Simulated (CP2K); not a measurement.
**PBE/TZV2P-MOLOPT-PBE-GTH (core potential) run of Si2NH7 (SMILES [SiH3]N[SiH3])**

What is the energy change on altering one bond length of Si2NH7 at PBE/TZV2P-MOLOPT-PBE-GTH (core potential)? 

The calculation is run with CP2K 2026.2.

## Step 1: The structure to begin with

Si2NH7 has 10 atoms, charge 0, and is taken as a singlet. As SMILES, `[SiH3]N[SiH3]`. The shape is that of a PBE0-D4/def2-TZVP optimisation.

Bond lengths: Si1–N2 1.726 Å, N2–Si3 1.726 Å, Si1–H4 1.484 Å, Si1–H5 1.490 Å, Si1–H6 1.488 Å, N2–H7 1.011 Å, Si3–H8 1.484 Å, Si3–H9 1.488 Å, Si3–H10 1.490 Å. Some angles: Si1–N2–Si3 128.9°, Si1–N2–H7 115.5°, Si3–N2–H7 115.5°, N2–Si1–H4 107.4°, N2–Si1–H5 112.6°, N2–Si1–H6 110.9°, N2–Si3–H8 107.4°, N2–Si3–H9 110.9°, N2–Si3–H10 112.6°, H4–Si1–H5 109.0°.

## Step 2: A single-point energy at PBE/TZV2P-MOLOPT-PBE-GTH (core potential)

File gas.inp:

```
&GLOBAL
  PROJECT_NAME gas
  RUN_TYPE ENERGY
  PRINT_LEVEL MEDIUM
&END
&FORCE_EVAL
  METHOD QS
  &DFT
    BASIS_SET_FILE_NAME BASIS_MOLOPT_UZH
    POTENTIAL_FILE_NAME POTENTIAL_UZH
    CHARGE 0
    MULTIPLICITY 1
    &QS
      METHOD GPW
      EPS_DEFAULT 1.0E-10
    &END
    &MGRID
      CUTOFF 400
      REL_CUTOFF 50
      NGRIDS 4
    &END
    &POISSON
      PERIODIC NONE
      POISSON_SOLVER MULTIPOLE
    &END
    &SCF
      SCF_GUESS ATOMIC
      EPS_SCF 1.0E-06
      MAX_SCF 50
      &OT ON
        MINIMIZER DIIS
        PRECONDITIONER FULL_ALL
      &END
      &OUTER_SCF
        EPS_SCF 1.0E-06
        MAX_SCF 10
      &END
    &END
    &XC
      &XC_FUNCTIONAL PBE
      &END
    &END
    &PRINT
      &MOMENTS
        PERIODIC F
        REFERENCE COM
        MAX_MOMENT 1
      &END
      &MO_CUBES
        NLUMO 5
        NHOMO -1
        WRITE_CUBE F
      &END
      &HIRSHFELD OFF
      &END
    &END
  &END
  &SUBSYS
    &CELL
      ABC [angstrom] 11.7 10.7 11.2
      PERIODIC NONE
    &END
    &COORD
      SCALED T
      Si   0.40358333   0.58942570   0.41045937
      N    0.50296709   0.56531542   0.52194688
      Si   0.57782521   0.43114065   0.55647545
      H    0.37530897   0.46553318   0.35882991
      H    0.44721752   0.67232009   0.31379866
      H    0.29832863   0.64878738   0.45899062
      H    0.52365085   0.64165935   0.57054241
      H    0.52716368   0.32767991   0.48592812
      H    0.56939872   0.40237804   0.68620134
      H    0.70167137   0.44124159   0.52712634
    &END
    &KIND Si
      BASIS_SET TZV2P-MOLOPT-PBE-GTH-q4
      POTENTIAL GTH-PBE-q4
    &END
    &KIND N
      BASIS_SET TZV2P-MOLOPT-PBE-GTH-q5
      POTENTIAL GTH-PBE-q5
    &END
    &KIND H
      BASIS_SET TZV2P-MOLOPT-PBE-GTH-q1
      POTENTIAL GTH-PBE-q1
    &END
  &END
&END
```

Run with:

```bash
$ OMP_NUM_THREADS=1 cp2k.psmp -i gas.inp > gas.out 2>&1
```

Standard output:

```text
CP2K| version string:                                       CP2K version 2026.2
 CP2K| Input file name                                                   gas.inp

 GLOBAL| Basis set file name                                    BASIS_MOLOPT_UZH
 GLOBAL| Potential file name                                       POTENTIAL_UZH
 GLOBAL| Coordinate file name                                      __STD_INPUT__
 GLOBAL| Method name                                                        CP2K
 GLOBAL| Project name                                                        gas
 GLOBAL| Run type                                                         ENERGY
 GLOBAL| FFT library                                                       FFTW3
 GLOBAL| Diagonalization library                                       ScaLAPACK
 GLOBAL| Global print level                                               MEDIUM
 GLOBAL| Total number of message passing processes                             1
 GLOBAL| Number of threads for this process                                    1
 GLOBAL| CPU model name                     Intel(R) Xeon(R) Processor @ 2.70GHz

 CELL| Volume [angstrom^3]:                                          1402.128000
 CELL| Vector a [angstrom]:      11.700     0.000     0.000   |a| =    11.700000
 CELL| Vector b [angstrom]:       0.000    10.700     0.000   |b| =    10.700000
 CELL| Vector c [angstrom]:       0.000     0.000    11.200   |c| =    11.200000
 CELL| Angle (b,c), alpha [degree]:                                    90.000000
 CELL| Angle (a,c), beta  [degree]:                                    90.000000
 CELL| Angle (a,b), gamma [degree]:                                    90.000000
 CELL| Numerically orthorhombic:                                             YES
 CELL| Periodicity                                                          NONE

 GENERATE|  Preliminary Number of Bonds generated:                             0
 GENERATE|  Achieved consistency in connectivity generation.

 PW_GRID| Information for grid number                                          1
 PW_GRID| Cutoff [a.u.]                                                     23.3
 PW_GRID| spherical cutoff:                                                   NO
 PW_GRID|   Bounds   1              0      49                Points:          50
 PW_GRID|   Bounds   2              0      49                Points:          50
 PW_GRID|   Bounds   3              0      49                Points:          50
 PW_GRID| Volume element (a.u.^3)  0.7570E-01     Volume (a.u.^3)      9462.0289
 PW_GRID| Grid span                                                    HALFSPACE

 DFT| Spin restricted Kohn-Sham (RKS) calculation                            RKS
 DFT| Multiplicity                                                             1
 DFT| Number of spin states                                                    1
 DFT| Charge                                                                   0
 DFT| Self-interaction correction (SIC)                                       NO
 DFT| Cutoffs: density                                              1.000000E-10
 DFT|          gradient                                             1.000000E-10
 DFT|          tau                                                  1.000000E-10
 DFT|          cutoff_smoothing_range                               0.000000E+00
 DFT| XC density smoothing                                                  NONE
 DFT| XC derivatives                                                          PW

 FUNCTIONAL| PBE:

 QS| Method:                                                                 GPW
 QS| Density plane wave grid type                        NON-SPHERICAL FULLSPACE
 QS| Number of grid levels:                                                    4
 QS| Density cutoff [a.u.]:                                                200.0
 QS| Multi grid cutoff [a.u.]: 1) grid level                               200.0
 QS|                           2) grid level                                66.7
 QS|                           3) grid level                                22.2
 QS|                           4) grid level                                 7.4
 QS| Grid level progression factor:                                          3.0
 QS| Relative density cutoff [a.u.]:                                        25.0
 QS| Interaction thresholds: eps_pgf_orb:                                1.0E-05
 QS|                         eps_filter_matrix:                          0.0E+00
 QS|                         eps_core_charge:                            1.0E-12
 QS|                         eps_rho_gspace:                             1.0E-10
 QS|                         eps_rho_rspace:                             1.0E-10
 QS|                         eps_gvg_rspace:                             1.0E-05
 QS|                         eps_ppl:                                    1.0E-02
 QS|                         eps_ppnl:                                   1.0E-07

 ATOMIC KIND INFORMATION

  1. Atomic kind: Si                                    Number of atoms:       2

     Orbital Basis Set                                   TZV2P-MOLOPT-PBE-GTH-q4

       Number of orbital shell sets:                                           1
       Number of orbital shells:                                               9
       Number of primitive Cartesian functions:                                4
[... 141 lines left out ...]
  Step     Update method      Time    Convergence         Total energy    Change
[... 1 line left out ...]
  Decoupling Energy:                                               0.0028240569
[... 1 line left out ...]
  Decoupling Energy:                                               0.0018973601
[... 1 line left out ...]
  Decoupling Energy:                                               0.0007180018
[... 1 line left out ...]
  Decoupling Energy:                                               0.0000622354
[... 1 line left out ...]
  Decoupling Energy:                                               0.0000483034
[... 1 line left out ...]
  Decoupling Energy:                                               0.0000284033
[... 1 line left out ...]
  Decoupling Energy:                                               0.0000329901
[... 1 line left out ...]
  Decoupling Energy:                                               0.0000263901
[... 1 line left out ...]
  Decoupling Energy:                                               0.0000307738
     9 OT DIIS     0.15E+00   10.0     0.00056475       -21.9590982809 -7.88E-05
  Decoupling Energy:                                               0.0000290425
    10 OT DIIS     0.15E+00   12.3     0.00027282       -21.9591207647 -2.25E-05
  Decoupling Energy:                                               0.0000289532
    11 OT DIIS     0.15E+00    9.2     0.00011109       -21.9591262304 -5.47E-06
  Decoupling Energy:                                               0.0000291874
    12 OT DIIS     0.15E+00    8.3     0.00006182       -21.9591277729 -1.54E-06
  Decoupling Energy:                                               0.0000291548
    13 OT DIIS     0.15E+00    9.0     0.00004233       -21.9591280983 -3.25E-07
  Decoupling Energy:                                               0.0000291129
    14 OT DIIS     0.15E+00    8.9     0.00002004       -21.9591282509 -1.53E-07
  Decoupling Energy:                                               0.0000291413
    15 OT DIIS     0.15E+00    8.6     0.00001063       -21.9591282907 -3.98E-08
  Decoupling Energy:                                               0.0000291131
    16 OT DIIS     0.15E+00   10.2     0.00000678       -21.9591283008 -1.01E-08
  Decoupling Energy:                                               0.0000291437
    17 OT DIIS     0.15E+00    9.0     0.00000370       -21.9591283044 -3.59E-09
  Decoupling Energy:                                               0.0000291260
    18 OT DIIS     0.15E+00   10.1     0.00000276       -21.9591283053 -9.39E-10
  Decoupling Energy:                                               0.0000291278
    19 OT DIIS     0.15E+00   10.5     0.00000132       -21.9591283058 -5.05E-10
  Decoupling Energy:                                               0.0000291316
    20 OT DIIS     0.15E+00    8.1     0.00000066       -21.9591283060 -1.38E-10

  *** SCF run converged in    20 steps ***

  Electronic density on regular grids:        -20.0000000000       -0.0000000000
  Core density on regular grids:               19.9999999978       -0.0000000022
  Total charge density on r-space grids:       -0.0000000022
  Total charge density g-space grids:          -0.0000000022

  Overlap energy of the core charge distribution:               0.00000015967515
  Self energy of the core charge distribution:                -55.20842793448802
  Core Hamiltonian energy:                                     15.28229069394652
  Hartree energy:                                              25.42935842173605
  Exchange-correlation energy:                                 -7.46234964684168

  Total energy:                                               -21.95912830597199

  outer SCF iter =    1 RMS gradient =   0.66E-06 energy =        -21.9591283060
  outer SCF loop converged in   1 iterations or   20 steps

 !-----------------------------------------------------------------------------!
                     Mulliken Population Analysis

 #  Atom  Element  Kind  Atomic population                           Net charge
       1     Si       1          3.508132                              0.491868
       2     N        2          5.473137                             -0.473137
       3     Si       1          3.508667                              0.491333
[... 6 lines of this table left out ...]
      10     H        3          1.098180                             -0.098180
 # Total charge                             20.000000                 -0.000000

 !-----------------------------------------------------------------------------!

 ELECTRIC/MAGNETIC MOMENTS
  Reference Point [Bohr]             10.90079539     10.52705377     10.38498996
  Charges
    Electronic=    -20.00000000    Core=    20.00000000    Total=    -0.00000000
  Dipoles are based on the traditional operator.
  Dipole moment [Debye]
    X=  0.2130638E+00 Y=  0.7222112E+00 Z=  0.4854086E+00  Total=      0.8958832

  Eigenvalues of the occupied subspace spin            1
 ---------------------------------------------
      -0.77589338     -0.50244101     -0.48768864     -0.40194670
      -0.34605233     -0.32975989     -0.30914606     -0.30254769
      -0.29543711     -0.22793726
 Fermi Energy [eV] :   -6.202488

  Using OT eigensolver for additional unoccupied orbitals spin            1
  Lowest Eigenvalues of the unoccupied subspace spin            1
 -----------------------------------------------------
 WARNING : did not converge in ot_eigensolver
 number of iterations          299  exceeded maximum
 current gradient / target gradient   2.1742709053298678E-004  /    1.0000000000000001E-005
      -0.03516065      0.01204417      0.02274596      0.02431522
       0.02944313

 HOMO - LUMO gap [eV] :    5.245718

 ENERGY| Total FORCE_EVAL ( QS ) energy [hartree]            -21.959128305971994

 MEMORY| Estimated peak process memory [MiB]                                1064

 -------------------------------------------------------------------------------
 ----                             MULTIGRID INFO                            ----
 -------------------------------------------------------------------------------
 count for grid        1:          20772          cutoff [a.u.]          200.00
 count for grid        2:          14523          cutoff [a.u.]           66.67
 count for grid        3:          10964          cutoff [a.u.]           22.22
 count for grid        4:           4570          cutoff [a.u.]            7.41
 total gridlevel count  :          50829

 -------------------------------------------------------------------------------
 -                                                                             -
 -                                T I M I N G                                  -
 -                                                                             -
 -------------------------------------------------------------------------------
 SUBROUTINE                       CALLS  ASD         SELF TIME        TOTAL TIME
                                MAXIMUM       AVERAGE  MAXIMUM  AVERAGE  MAXIMUM
 CP2K                                 1  1.0    0.100    0.100  189.679  189.679
 qs_energies                          1  2.0    0.000    0.000  187.869  187.869
 scf_env_do_scf                       1  3.0    0.000    0.000  181.119  181.119
 scf_env_do_scf_inner_loop           20  4.0    0.005    0.005  169.361  169.361
 qs_ks_update_qs_env                 21  5.0    0.001    0.001  152.272  152.272
 rebuild_ks_matrix                   20  6.0    0.000    0.000  152.263  152.263
 qs_ks_build_kohn_sham_matrix        20  7.0    0.014    0.014  152.263  152.263
 qs_vxc_create                       20  8.0    0.003    0.003  113.373  113.373
 xc_vxc_pw_create                    20  9.0    1.370    1.370  113.370  113.370
 fft_wrap_pw1pw2                    346 10.3    0.023    0.023  113.235  113.235
 fft_wrap_pw1pw2_200                223 11.8   10.537   10.537  109.890  109.890
 xc_pw_derive                       120 11.0    0.007    0.007   68.234   68.234
 xc_rho_set_and_dset_create          20 10.0    2.024    2.024   59.723   59.723
 xc_pw_divergence                    20 10.0    0.006    0.006   51.378   51.378
 fft3d_s                            347 12.3   46.914   46.914   46.957   46.957
 -------------------------------------------------------------------------------

 -------------------------------------------------------------------------------
```

It took 3.3 min on 1 thread of Intel Xeon at 2.70GHz, shared host; peak memory 1.1 GiB.

[end of part 1 of 2]
